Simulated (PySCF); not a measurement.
Compound: C₅H₄.
Structure used (GFN2-xTB), in Å, numbered top down from 1:
```xyz
9
C5H4 angstrom
C      2.3714    0.8800   -0.0573
C      1.2827    0.3746    0.0419
C      0.0192   -0.1624    0.1209
C     -0.8467   -1.0432    0.5507
C     -1.4060    0.0044   -0.3547
H      3.3299    1.2992   -0.1266
H     -1.0704   -1.9065    1.1260
H     -2.0120    0.8065    0.0548
H     -1.6546   -0.2468   -1.3809
```

Closed-shell single points with PySCF (density fitting; grid level 2 and gas phase unless stated) on one GFN2-xTB geometry.

Problem. Rank these settings by the number of (spherical) basis functions, lowest first.
A. PBE0/pcSseg-1
B. WP04/cc-pVTZ, fitting basis def2-universal-jkfit
C. PBE0/def2-SVPD
D. PBE0/3-21G, grid level 1, damping 0.3 at the start, DIIS from the seventh cycle
E. BHandHLYP/pcSseg-2, energy threshold 1e-07 Eh
F. CAM-B3LYP/IGLO-II, fitting basis def2-qzvpp-jkfit

Solution. D (53), A (105), C (132), F (134), B (206), E (236).

Problem. Rank these settings by the HOMO energy, lowest first.
A. wB97X/IGLO-II, IEF-PCM cyclohexane, level shift 0.1 Eh
B. WP04/cc-pVTZ, fitting basis def2-universal-jkfit
C. PBE0/pcSseg-1
D. PBE0/3-21G, grid level 1, damping 0.3 at the start, DIIS from the seventh cycle
E. CAM-B3LYP/IGLO-II, fitting basis def2-qzvpp-jkfit
F. BHandHLYP/pcSseg-2, energy threshold 1e-07 Eh

Solution. A (-9.12 eV), E (-8.17 eV), B (-8.04 eV), F (-7.84 eV), C (-6.97 eV), D (-6.83 eV).

All figures of these runs:

```tsv
settings	basis functions	SCF cycles	E (Eh)	HOMO (eV)	LUMO (eV)	dipole (D)
BHandHLYP/pcSseg-2, energy threshold 1e-07 Eh	236	8	-192.7149	-7.84	-0.18	0.35
CAM-B3LYP/IGLO-II, fitting basis def2-qzvpp-jkfit	134	10	-192.7043	-8.17	-0.05	0.34
WP04/cc-pVTZ, fitting basis def2-universal-jkfit	206	10	-197.6249	-8.04	-3.16	0.33
PBE0/3-21G, grid level 1, damping 0.3 at the start, DIIS from the seventh cycle	53	13	-191.4598	-6.83	-0.85	0.28
PBE0/pcSseg-1	105	14	-192.5095	-6.97	-1.19	0.33
PBE0/def2-SVPD	132	14	-192.4003	-6.97	-1.23	0.35
wB97X/IGLO-II, IEF-PCM cyclohexane, level shift 0.1 Eh	134	11	-192.7589	-9.12	0.99	0.41
```

Cycle counts include a coarse-grid stage where the run had one. WP04 was designed for NMR shieldings or shifts; total energies of different functionals aren't comparable. Geometry: GFN2-xTB; no vibrations or thermal averaging.

Wall-clock times with 9 atoms in the input: PBE0/3-21G indirect spin-spin coupling, 2.4 s; PBE0/pcSseg-1 NMR shielding, 4.1 s; TDDFT PBE0/def2-SVPD, 4.6 s; wB97X/IGLO-II NMR shielding, 6 s; TDDFT CAM-B3LYP/IGLO-II, 8.6 s; WP04/cc-pVTZ indirect spin-spin coupling, 14 s; BHandHLYP/pcSseg-2 indirect spin-spin coupling, 21 s. They ran on one thread of AMD EPYC 9R14. Each time covers all that its run computed. The hosts were shared, so the times are rough.
